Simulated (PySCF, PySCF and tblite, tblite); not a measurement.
# C₅H₁₀: a scan of ring puckering, part 2 of 4

PySCF and tblite. Atoms count from 0. Earlier steps stand in the parts before.

## 10. Shieldings, coordinate held at 34.7: PBE0/pcSseg-1

The job: settings as JSON, then the geometry in Å.

```
{"job": {"kind": "nmr", "xc": "PBE0", "basis": "pcSseg-1", "every": 1, "pop": false}, "charge": 0, "multiplicity": 1}
C     -1.829950     0.299072    -0.181333
C     -0.465534    -0.358237    -0.093557
C      0.448340    -0.020145     1.090698
C      1.598611    -0.369534     0.140148
C      0.712828     0.231157    -0.952260
H     -2.492094    -0.095883     0.587386
H     -2.281970     0.112089    -1.153651
H     -1.746767     1.374970    -0.042012
H     -0.544266    -1.432722    -0.241459
H      0.425213     1.037876     1.329619
H      0.340820    -0.606690     2.004796
H      1.725125    -1.440872     0.025125
H      2.568122     0.097486     0.321386
H      0.709663     1.314709    -0.936229
H      0.831507    -0.131813    -1.972969
```

Standard output:

```text
coarse grid: 11632 points
cycle   1  E = -196.1752025999  dE =  4.998e-01  |g| = 3.784e-01  |ddm| = 3.223e+00
cycle   2  E = -196.1642992912  dE =  1.090e-02  |g| = 4.447e-01  |ddm| = 7.381e-01
cycle   3  E = -196.2155663456  dE = -5.127e-02  |g| = 3.560e-02  |ddm| = 4.142e-01
cycle   4  E = -196.2157774315  dE = -2.111e-04  |g| = 1.679e-02  |ddm| = 4.310e-02
cycle   5  E = -196.2158405476  dE = -6.312e-05  |g| = 3.440e-03  |ddm| = 1.437e-02
cycle   6  E = -196.2158432994  dE = -2.752e-06  |g| = 3.515e-04  |ddm| = 3.212e-03
final grid: 109760 points
cycle   7  E = -196.2485006098  dE = -3.722e-05  |g| = 8.721e-03  |ddm| = 3.102e-02
cycle   8  E = -196.2484909902  dE =  9.620e-06  |g| = 1.076e-02  |ddm| = 1.699e-02
cycle   9  E = -196.2485203737  dE = -2.938e-05  |g| = 5.871e-04  |ddm| = 9.523e-03
cycle  10  E = -196.2485204442  dE = -7.053e-08  |g| = 1.764e-04  |ddm| = 6.008e-04
cycle  11  E = -196.2485204513  dE = -7.129e-09  |g| = 2.940e-05  |ddm| = 1.441e-04
cycle  12  E = -196.2485204515  dE = -1.959e-10  |g| = 5.396e-06  |ddm| = 3.644e-05
converged SCF energy = -196.2485204515

GIAO shielding tensors (ppm)
atom      isotropic    diamagn.    paramagn.     s11        s22        s33       span
  0 C      163.604     244.618     -81.014    146.288    156.489    188.034     41.746
  1 C      145.246     248.906    -103.660    126.135    144.019    165.585     39.449
  2 C      152.043     249.095     -97.052    136.956    154.014    165.158     28.202
  3 C      162.355     250.695     -88.341    148.388    163.674    175.002     26.614
  4 C      150.237     249.558     -99.321    134.509    152.123    164.080     29.571
  5 H       30.448      28.778       1.670     26.329     27.872     37.144     10.815
  6 H       30.428      28.823       1.605     26.289     27.902     37.094     10.805
  7 H       30.897      29.870       1.027     26.954     29.856     35.882      8.928
  8 H       29.888      32.764      -2.876     25.700     30.733     33.230      7.530
  9 H       30.576      31.856      -1.280     28.463     28.965     34.299      5.836
 10 H       29.885      30.853      -0.968     26.000     26.537     37.118     11.119
 11 H       30.293      31.321      -1.028     26.724     28.600     35.557      8.833
 12 H       30.024      30.135      -0.111     25.560     26.537     37.974     12.414
 13 H       30.603      31.954      -1.351     28.518     29.000     34.291      5.772
 14 H       29.853      30.985      -1.132     26.007     26.589     36.964     10.957
```

It took 8.8 s on 1 thread of Arm Neoverse V2, shared host; peak memory 0.68 GiB.

In short: HOMO -8.23 eV, LUMO 1.69 eV; dipole 0.11 D.

## 11. Shieldings, coordinate held at -28.5: PBE0/pcSseg-1

The job: settings as JSON, then the geometry in Å.

```
{"job": {"kind": "nmr", "xc": "PBE0", "basis": "pcSseg-1", "every": 1, "pop": false}, "charge": 0, "multiplicity": 1}
C     -1.497514     0.761256    -0.090193
C     -0.603014    -0.461726    -0.126798
C      0.398941    -0.586324     1.033107
C      1.364515     0.251488     0.187546
C      0.655711    -0.337072    -1.036266
H     -2.233454     0.660036     0.705501
H     -2.027746     0.863909    -1.035130
H     -0.931107     1.671199     0.083277
H     -1.221291    -1.346573    -0.309567
H      0.094493    -0.184763     2.000107
H      0.749842    -1.606763     1.156355
H      2.429990     0.044702     0.293818
H      1.196862     1.317528     0.295129
H      0.568868     0.289414    -1.923641
H      1.049947    -1.311259    -1.308084
```

Standard output:

```text
coarse grid: 11632 points
cycle   1  E = -196.1799571428  dE =  4.947e-01  |g| = 3.772e-01  |ddm| = 3.217e+00
cycle   2  E = -196.1664068471  dE =  1.355e-02  |g| = 4.556e-01  |ddm| = 7.426e-01
cycle   3  E = -196.2199011315  dE = -5.349e-02  |g| = 3.639e-02  |ddm| = 4.239e-01
cycle   4  E = -196.2201283013  dE = -2.272e-04  |g| = 1.507e-02  |ddm| = 4.347e-02
cycle   5  E = -196.2201770839  dE = -4.878e-05  |g| = 4.118e-03  |ddm| = 1.363e-02
cycle   6  E = -196.2201810381  dE = -3.954e-06  |g| = 3.848e-04  |ddm| = 3.605e-03
final grid: 109760 points
cycle   7  E = -196.2520377498  dE = -3.660e-05  |g| = 8.514e-03  |ddm| = 3.271e-02
cycle   8  E = -196.2520272337  dE =  1.052e-05  |g| = 1.078e-02  |ddm| = 1.671e-02
cycle   9  E = -196.2520564943  dE = -2.926e-05  |g| = 5.056e-04  |ddm| = 9.484e-03
cycle  10  E = -196.2520565439  dE = -4.962e-08  |g| = 1.736e-04  |ddm| = 5.564e-04
cycle  11  E = -196.2520565508  dE = -6.857e-09  |g| = 3.230e-05  |ddm| = 1.453e-04
cycle  12  E = -196.2520565510  dE = -2.357e-10  |g| = 5.263e-06  |ddm| = 3.859e-05
converged SCF energy = -196.2520565510

GIAO shielding tensors (ppm)
atom      isotropic    diamagn.    paramagn.     s11        s22        s33       span
  0 C      168.734     246.665     -77.931    151.530    168.681    185.991     34.460
  1 C      152.881     247.229     -94.348    139.673    157.720    161.251     21.579
  2 C      155.825     249.202     -93.376    138.962    162.315    166.200     27.238
  3 C      163.947     248.839     -84.892    144.774    166.510    180.556     35.782
  4 C      154.911     249.441     -94.530    137.428    161.354    165.950     28.522
  5 H       30.559      29.396       1.162     26.255     27.951     37.470     11.215
  6 H       30.548      29.414       1.134     26.231     27.962     37.452     11.221
  7 H       30.237      30.487      -0.250     25.788     30.261     34.662      8.875
  8 H       29.496      31.678      -2.183     24.026     28.773     35.689     11.663
  9 H       30.312      30.926      -0.614     26.421     27.407     37.108     10.688
 10 H       29.673      31.352      -1.679     26.968     27.465     34.587      7.618
 11 H       29.947      29.866       0.080     26.124     26.526     37.190     11.066
 12 H       29.522      31.163      -1.641     25.340     29.411     33.814      8.474
 13 H       30.298      30.985      -0.687     26.428     27.418     37.049     10.621
 14 H       29.680      31.406      -1.726     26.973     27.521     34.546      7.573
```

Wall time 9 s (1 thread of Arm Neoverse V2, shared host); peak memory 0.68 GiB.

Key values: HOMO -8.27 eV, LUMO 1.57 eV; dipole 0.09 D.

## 12. Shieldings, coordinate held at -15.5: PBE0/pcSseg-1

The job: settings as JSON, then the geometry in Å.

```
{"job": {"kind": "nmr", "xc": "PBE0", "basis": "pcSseg-1", "every": 1, "pop": false}, "charge": 0, "multiplicity": 1}
C     -1.567542     0.677747    -0.109854
C     -0.577797    -0.474085    -0.131122
C      0.383545    -0.491024     1.071973
C      1.465534     0.144429     0.187392
C      0.637315    -0.234165    -1.048609
H     -2.302163     0.532463     0.680139
H     -2.094010     0.743792    -1.060333
H     -1.053879     1.619973     0.066489
H     -1.112414    -1.410274    -0.309431
H      0.067746     0.083360     1.941135
H      0.642297    -1.499393     1.387402
H      2.460464    -0.292299     0.253165
H      1.543774     1.220326     0.327781
H      0.515888     0.537313    -1.806821
H      0.990889    -1.146702    -1.523618
```

Standard output:

```text
coarse grid: 11632 points
cycle   1  E = -196.1816708411  dE =  4.712e-01  |g| = 3.816e-01  |ddm| = 3.249e+00
cycle   2  E = -196.1683403778  dE =  1.333e-02  |g| = 4.576e-01  |ddm| = 7.463e-01
cycle   3  E = -196.2226090388  dE = -5.427e-02  |g| = 3.569e-02  |ddm| = 4.254e-01
cycle   4  E = -196.2228286987  dE = -2.197e-04  |g| = 1.463e-02  |ddm| = 4.209e-02
cycle   5  E = -196.2228744680  dE = -4.577e-05  |g| = 4.177e-03  |ddm| = 1.338e-02
cycle   6  E = -196.2228785412  dE = -4.073e-06  |g| = 3.879e-04  |ddm| = 3.683e-03
final grid: 109760 points
cycle   7  E = -196.2560690273  dE = -3.928e-05  |g| = 8.687e-03  |ddm| = 2.745e-02
cycle   8  E = -196.2560586359  dE =  1.039e-05  |g| = 1.090e-02  |ddm| = 1.681e-02
cycle   9  E = -196.2560887216  dE = -3.009e-05  |g| = 5.063e-04  |ddm| = 9.552e-03
cycle  10  E = -196.2560887713  dE = -4.977e-08  |g| = 1.757e-04  |ddm| = 5.356e-04
cycle  11  E = -196.2560887783  dE = -6.992e-09  |g| = 3.468e-05  |ddm| = 1.469e-04
cycle  12  E = -196.2560887786  dE = -2.736e-10  |g| = 5.319e-06  |ddm| = 4.377e-05
converged SCF energy = -196.2560887786

GIAO shielding tensors (ppm)
atom      isotropic    diamagn.    paramagn.     s11        s22        s33       span
  0 C      163.724     246.811     -83.086    145.886    161.921    183.367     37.481
  1 C      156.115     247.680     -91.565    146.444    155.068    166.832     20.388
  2 C      158.536     248.895     -90.359    141.046    158.367    176.197     35.151
  3 C      168.231     249.050     -80.820    155.145    164.269    185.279     30.134
  4 C      158.482     248.945     -90.462    140.985    158.263    176.199     35.214
  5 H       30.570      29.511       1.058     26.420     27.983     37.305     10.885
  6 H       30.568      29.505       1.063     26.417     27.981     37.307     10.890
  7 H       30.438      30.615      -0.178     26.786     29.804     34.723      7.937
  8 H       29.517      31.805      -2.288     24.652     28.848     35.051     10.399
  9 H       30.307      30.983      -0.677     26.975     27.804     36.140      9.164
 10 H       29.417      30.965      -1.548     26.576     27.242     34.432      7.856
 11 H       29.828      29.801       0.027     26.489     26.576     36.420      9.930
 12 H       29.541      30.652      -1.111     26.312     27.744     34.567      8.254
 13 H       30.307      30.985      -0.678     26.980     27.804     36.136      9.156
 14 H       29.418      30.969      -1.551     26.576     27.246     34.432      7.856
```

It took 8.9 s on 1 thread of Arm Neoverse V2, shared host; peak memory 0.68 GiB.

In short: HOMO -8.29 eV, LUMO 1.50 eV; dipole 0.09 D.

## 13. Shieldings, coordinate held at 0.1: PBE0/pcSseg-1

The job: settings as JSON, then the geometry in Å.

```
{"job": {"kind": "nmr", "xc": "PBE0", "basis": "pcSseg-1", "every": 1, "pop": false}, "charge": 0, "multiplicity": 1}
C     -1.680915     0.567665    -0.133908
C     -0.540181    -0.433748    -0.120117
C      0.394143    -0.351785     1.102740
C      1.576087    -0.013731     0.180740
C      0.647447    -0.092488    -1.041135
H     -2.401089     0.335423     0.648219
H     -2.194842     0.546532    -1.092976
H     -1.304113     1.574408     0.032815
H     -0.935887    -1.437265    -0.288808
H      0.131265     0.438713     1.803292
H      0.503089    -1.283883     1.653540
H      2.373447    -0.754403     0.185123
H      2.014729     0.967510     0.350927
H      0.530428     0.847584    -1.577410
H      0.906069    -0.871752    -1.755434
```

Standard output:

```text
coarse grid: 11632 points
cycle   1  E = -196.1814016899  dE =  4.591e-01  |g| = 3.828e-01  |ddm| = 3.298e+00
cycle   2  E = -196.1692529673  dE =  1.215e-02  |g| = 4.529e-01  |ddm| = 7.445e-01
cycle   3  E = -196.2226683897  dE = -5.342e-02  |g| = 3.581e-02  |ddm| = 4.219e-01
cycle   4  E = -196.2228891632  dE = -2.208e-04  |g| = 1.503e-02  |ddm| = 4.013e-02
cycle   5  E = -196.2229380916  dE = -4.893e-05  |g| = 4.032e-03  |ddm| = 1.348e-02
cycle   6  E = -196.2229418819  dE = -3.790e-06  |g| = 3.785e-04  |ddm| = 3.552e-03
final grid: 109760 points
cycle   7  E = -196.2554137400  dE = -3.439e-05  |g| = 8.711e-03  |ddm| = 3.033e-02
cycle   8  E = -196.2554038898  dE =  9.850e-06  |g| = 1.080e-02  |ddm| = 1.683e-02
cycle   9  E = -196.2554335757  dE = -2.969e-05  |g| = 5.179e-04  |ddm| = 9.409e-03
cycle  10  E = -196.2554336291  dE = -5.341e-08  |g| = 1.687e-04  |ddm| = 5.172e-04
cycle  11  E = -196.2554336356  dE = -6.509e-09  |g| = 2.954e-05  |ddm| = 1.356e-04
cycle  12  E = -196.2554336358  dE = -2.001e-10  |g| = 4.776e-06  |ddm| = 3.874e-05
converged SCF energy = -196.2554336358

GIAO shielding tensors (ppm)
atom      isotropic    diamagn.    paramagn.     s11        s22        s33       span
  0 C      160.949     246.231     -85.282    148.075    151.352    183.421     35.346
  1 C      157.816     248.046     -90.229    149.047    154.217    170.185     21.138
  2 C      159.021     248.892     -89.871    141.723    153.072    182.268     40.545
  3 C      171.499     249.451     -77.952    161.920    165.862    186.713     24.793
  4 C      158.990     248.924     -89.934    141.695    153.047    182.226     40.531
  5 H       30.572      29.390       1.182     26.454     28.000     37.261     10.806
  6 H       30.572      29.386       1.186     26.455     28.000     37.260     10.805
  7 H       30.718      30.511       0.207     27.396     29.737     35.020      7.624
  8 H       29.379      31.916      -2.537     25.356     28.857     33.922      8.566
  9 H       30.158      31.157      -0.999     27.191     28.497     34.784      7.593
 10 H       29.401      30.702      -1.302     26.358     27.096     34.749      8.392
 11 H       29.742      29.922      -0.180     26.632     26.992     35.603      8.971
 12 H       29.730      30.143      -0.413     26.498     27.019     35.675      9.177
 13 H       30.156      31.155      -0.999     27.190     28.496     34.781      7.590
 14 H       29.398      30.700      -1.302     26.355     27.094     34.744      8.389
```

Run time: 8.9 s. Hardware: 1 thread of Arm Neoverse V2, shared host; peak memory 0.68 GiB.

In short: HOMO -8.24 eV, LUMO 1.47 eV; dipole 0.10 D.

## 14. Shieldings, coordinate held at 15.7: PBE0/pcSseg-1

The job: settings as JSON, then the geometry in Å.

```
{"job": {"kind": "nmr", "xc": "PBE0", "basis": "pcSseg-1", "every": 1, "pop": false}, "charge": 0, "multiplicity": 1}
C     -1.769408     0.444938    -0.156858
C     -0.501876    -0.387101    -0.107964
C      0.417874    -0.201607     1.112590
C      1.626458    -0.180501     0.166547
C      0.667670     0.052723    -1.009439
H     -2.462728     0.127680     0.619810
H     -2.260095     0.335354    -1.122188
H     -1.540334     1.497922    -0.004598
H     -0.745369    -1.440134    -0.263005
H      0.256557     0.757748     1.599884
H      0.399277    -0.988161     1.864185
H      2.125130    -1.145760     0.109835
H      2.371047     0.592535     0.346427
H      0.596342     1.103725    -1.282799
H      0.842663    -0.536972    -1.907288
```

Standard output:

```text
coarse grid: 11632 points
cycle   1  E = -196.1833947463  dE =  4.701e-01  |g| = 3.822e-01  |ddm| = 3.256e+00
cycle   2  E = -196.1719274181  dE =  1.147e-02  |g| = 4.496e-01  |ddm| = 7.470e-01
cycle   3  E = -196.2245964559  dE = -5.267e-02  |g| = 3.550e-02  |ddm| = 4.235e-01
cycle   4  E = -196.2248101699  dE = -2.137e-04  |g| = 1.579e-02  |ddm| = 4.119e-02
cycle   5  E = -196.2248651187  dE = -5.495e-05  |g| = 3.723e-03  |ddm| = 1.381e-02
cycle   6  E = -196.2248683422  dE = -3.224e-06  |g| = 3.527e-04  |ddm| = 3.353e-03
final grid: 109760 points
cycle   7  E = -196.2572012052  dE = -3.330e-05  |g| = 8.523e-03  |ddm| = 2.673e-02
cycle   8  E = -196.2571920309  dE =  9.174e-06  |g| = 1.051e-02  |ddm| = 1.642e-02
cycle   9  E = -196.2572201602  dE = -2.813e-05  |g| = 5.250e-04  |ddm| = 9.291e-03
cycle  10  E = -196.2572202164  dE = -5.615e-08  |g| = 1.631e-04  |ddm| = 5.126e-04
cycle  11  E = -196.2572202225  dE = -6.117e-09  |g| = 2.681e-05  |ddm| = 1.340e-04
cycle  12  E = -196.2572202226  dE = -1.643e-10  |g| = 4.411e-06  |ddm| = 3.583e-05
converged SCF energy = -196.2572202226

GIAO shielding tensors (ppm)
atom      isotropic    diamagn.    paramagn.     s11        s22        s33       span
  0 C      161.492     245.527     -84.036    144.826    153.805    185.843     41.017
  1 C      154.668     248.234     -93.566    141.032    159.040    163.933     22.901
  2 C      156.469     248.877     -92.408    144.304    146.707    178.396     34.092
  3 C      169.110     250.018     -80.908    158.190    169.259    179.882     21.691
  4 C      156.359     248.895     -92.537    144.164    146.637    178.275     34.111
  5 H       30.518      29.136       1.382     26.387     27.916     37.252     10.865
  6 H       30.516      29.130       1.386     26.383     27.912     37.254     10.871
  7 H       30.886      30.197       0.690     27.374     29.918     35.367      7.994
  8 H       29.357      32.066      -2.709     25.876     29.048     33.147      7.272
  9 H       30.151      31.461      -1.310     27.460     28.996     33.995      6.535
 10 H       29.638      30.740      -1.102     26.288     26.902     35.723      9.434
 11 H       29.814      30.541      -0.727     26.971     27.214     35.256      8.284
 12 H       29.969      29.934       0.035     26.163     26.906     36.837     10.674
 13 H       30.142      31.450      -1.307     27.456     28.984     33.988      6.532
 14 H       29.627      30.728      -1.101     26.282     26.894     35.706      9.424
```

Wall time 8.9 s (1 thread of Arm Neoverse V2, shared host); peak memory 0.68 GiB.

Key values: HOMO -8.29 eV, LUMO 1.55 eV; dipole 0.11 D.

## 15. Shieldings, coordinate held at 29: PBE0/pcSseg-1

The job: settings as JSON, then the geometry in Å.

```
{"job": {"kind": "nmr", "xc": "PBE0", "basis": "pcSseg-1", "every": 1, "pop": false}, "charge": 0, "multiplicity": 1}
C     -1.816989     0.339796    -0.176621
C     -0.473590    -0.360348    -0.100029
C      0.439246    -0.072157     1.101621
C      1.615932    -0.315810     0.149586
C      0.694907     0.181034    -0.969250
H     -2.486507    -0.035851     0.595136
H     -2.280426     0.171997    -1.147049
H     -1.697628     1.412008    -0.034441
H     -0.592287    -1.433423    -0.248233
H      0.377261     0.968734     1.407052
H      0.348710    -0.715874     1.976356
H      1.843477    -1.373410     0.048559
H      2.535913     0.239832     0.330181
H      0.673756     1.265334    -1.026403
H      0.825307    -0.240670    -1.964953
```

Standard output:

```text
coarse grid: 11632 points
cycle   1  E = -196.1806548665  dE =  4.899e-01  |g| = 3.802e-01  |ddm| = 3.225e+00
cycle   2  E = -196.1694779270  dE =  1.118e-02  |g| = 4.472e-01  |ddm| = 7.427e-01
cycle   3  E = -196.2214329287  dE = -5.196e-02  |g| = 3.543e-02  |ddm| = 4.187e-01
cycle   4  E = -196.2216427214  dE = -2.098e-04  |g| = 1.651e-02  |ddm| = 4.258e-02
cycle   5  E = -196.2217035062  dE = -6.078e-05  |g| = 3.479e-03  |ddm| = 1.417e-02
cycle   6  E = -196.2217063183  dE = -2.812e-06  |g| = 3.348e-04  |ddm| = 3.219e-03
final grid: 109760 points
cycle   7  E = -196.2544978774  dE = -3.854e-05  |g| = 8.645e-03  |ddm| = 2.953e-02
cycle   8  E = -196.2544886011  dE =  9.276e-06  |g| = 1.063e-02  |ddm| = 1.682e-02
cycle   9  E = -196.2545173344  dE = -2.873e-05  |g| = 5.722e-04  |ddm| = 9.431e-03
cycle  10  E = -196.2545174007  dE = -6.634e-08  |g| = 1.780e-04  |ddm| = 5.895e-04
cycle  11  E = -196.2545174080  dE = -7.273e-09  |g| = 2.928e-05  |ddm| = 1.448e-04
cycle  12  E = -196.2545174082  dE = -1.961e-10  |g| = 4.568e-06  |ddm| = 3.566e-05
converged SCF energy = -196.2545174082

GIAO shielding tensors (ppm)
atom      isotropic    diamagn.    paramagn.     s11        s22        s33       span
  0 C      163.116     244.873     -81.757    145.265    156.375    187.707     42.442
  1 C      148.616     248.620    -100.004    131.477    150.941    163.431     31.955
  2 C      153.189     249.132     -95.943    139.521    151.592    168.455     28.934
  3 C      164.233     250.621     -86.387    151.652    168.742    172.306     20.654
  4 C      152.415     249.337     -96.921    138.609    150.566    168.072     29.464
  5 H       30.470      28.881       1.588     26.337     27.872     37.200     10.863
  6 H       30.463      28.895       1.567     26.319     27.881     37.188     10.869
  7 H       30.922      29.961       0.961     27.099     29.918     35.748      8.649
  8 H       29.692      32.503      -2.812     25.888     30.054     33.133      7.244
  9 H       30.423      31.760      -1.336     28.302     28.853     34.115      5.812
 10 H       29.841      30.849      -1.007     26.126     26.657     36.742     10.616
 11 H       30.115      31.122      -1.007     26.986     27.947     35.413      8.427
 12 H       30.040      30.071      -0.031     25.763     26.673     37.684     11.921
 13 H       30.435      31.797      -1.362     28.332     28.856     34.118      5.786
 14 H       29.824      30.900      -1.076     26.128     26.682     36.663     10.536
```

Wall time 8.9 s (1 thread of Arm Neoverse V2, shared host); peak memory 0.68 GiB.

In short: HOMO -8.32 eV, LUMO 1.66 eV; dipole 0.11 D.

(Part 2 of 4 ends here.)
